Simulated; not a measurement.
System: cubic perovskite CsSnBr₃. Method: r²SCAN (plane waves, PAW).

Settings: plane-wave cutoff 560 eV, 6×6×6 k mesh, Fermi–Dirac smearing 0.01 eV, scalar-relativistic PAW data made under PBE.

A third-order Birch–Murnaghan fit to the energies gives V0 = 39.610 Å³/atom, B0 = 22.0 GPa, B′ = 4.6.

| V (Å³/atom) | P (GPa) |
|---|---|
| 37.234 | (withheld) |
| 38.027 | (withheld) |
| 38.819 | 0.465 |
| 39.611 | -0.001 |
| 40.403 | (withheld) |
| 41.195 | -0.788 |
| 41.988 | (withheld) |

Problem. Estimate the withheld pressures from this fit; the answers are the runs' own values.

Solution. 
- 37.234, P (GPa): 1.568
- 38.027, P (GPa): 0.985
- 40.403, P (GPa): -0.416
- 41.988, P (GPa): -1.120

The formula P = (3/2) B0 (x^(7/3) − x^(5/3)) [1 + (3/4)(B′ − 4)(x^(2/3) − 1)] with x = V0/V meets the computed pressures within 0.01 GPa when these rounded values are put in.

Note: the relaxation could not lower the start's symmetry, so the cell can be a saddle point above a distorted one.

Spin–orbit coupling is not included.

Computed values are for the static lattice.

Cost on a shared machine: roughly 5 core-minutes.
